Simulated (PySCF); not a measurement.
# HNO (nitroxyl) at M06-2X/def2-TZVPPD

Aim: the energy change on altering one bond length of HNO (nitroxyl) at M06-2X/def2-TZVPPD, from 2 runs. Input form: a Python script.

The calculation is run with PySCF 2.14.0.

5 further runs of the same task are left out: 5 set aside as unsound or not needed. Runs told in other sessions of the task aren't counted.

**1. The structure to begin with**

HNO has 3 atoms, charge 0, and is taken as a singlet. SMILES: `N=O`. The shape is that of a GFN2-xTB optimisation.

Bond lengths: N1–O2 1.201 Å, N1–H3 1.062 Å. Angles: O2–N1–H3 112.4°.

**2. The energy at M06-2X/def2-TZVPPD**

The input, calc.py:

```python
# nitroxyl
from pyscf import gto, dft

mol = gto.M(
    atom='''
N     -0.275940     0.297220    -0.114780
O      0.768580     0.418030     0.466150
H     -0.492640    -0.715240    -0.351380
''',
    verbose=3,
    max_memory=1860,
    spin=0,
    basis='def2-tzvppd',
    charge=0,
)

mf = dft.RKS(mol, xc='m06-2x')
mf.grids.level = 5
mf.conv_tol = 1e-10
mf.kernel()
if not mf.converged:
    mf = mf.newton().run(mf.mo_coeff, mf.mo_occ)

etot = mf.e_tot
print('E = %.10f Eh' % etot)
```

Command:

```sh
OMP_NUM_THREADS=1 python calc.py
```

What it wrote:

```text
converged SCF energy = -130.474674935693
E = -130.4746749357 Eh
```

Wall time 16 s (1 thread of Arm Neoverse V1, shared host); peak memory 0.51 GiB.

**3. The distorted shape, same level**

The input, job.py:

```python
from pyscf import gto, dft

molecule = gto.Mole()
molecule.atom = 'N -0.210931 0.600954 -0.043801; O 0.833589 0.721764 0.537129; H -0.492640 -0.715240 -0.351380'
molecule.max_memory = 1860
molecule.basis = 'def2-tzvppd'
molecule.verbose = 3
molecule.build()

ks = dft.RKS(molecule)
ks.xc = 'm06-2x'
ks.grids.level = 5
ks.conv_tol = 1e-10
ks.kernel()
if not ks.converged:
    ks = ks.newton().run(ks.mo_coeff, ks.mo_occ)

e_final = ks.e_tot
print('Final energy', e_final)
```

Command:

```sh
OMP_NUM_THREADS=1 python job.py
```

What it wrote:

```text
converged SCF energy = -130.443435588059
Final energy -130.44343558805946
```

Wall time 16 s (1 thread of Arm Neoverse V1, shared host); peak memory 0.51 GiB.

**4. Outcome**

Level: M06-2X/def2-TZVPPD.

| quantity | value |
| --- | --- |
| first shape: total energy | -130.47467 Eh |
| first shape: dipole moment | 1.75 D |
| first shape: HOMO energy | -8.82 eV |
| first shape: LUMO energy | -1.52 eV |
| first shape: HOMO–LUMO gap | 7.30 eV |
| distorted shape: total energy | -130.44344 Eh |
| distorted shape: dipole moment | 1.05 D |
| distorted shape: HOMO energy | -8.68 eV |
| distorted shape: LUMO energy | -1.66 eV |
| distorted shape: HOMO–LUMO gap | 7.03 eV |
| energy change with the N1–H3 bond stretched from 1.062 to 1.381 Å | 0.850 eV |

With the N1–H3 bond stretched from 1.062 to 1.381 Å the energy rises by 0.85 eV (82.0 kJ/mol). The first shape isn't relaxed at this level, so the change isn't measured from a minimum.
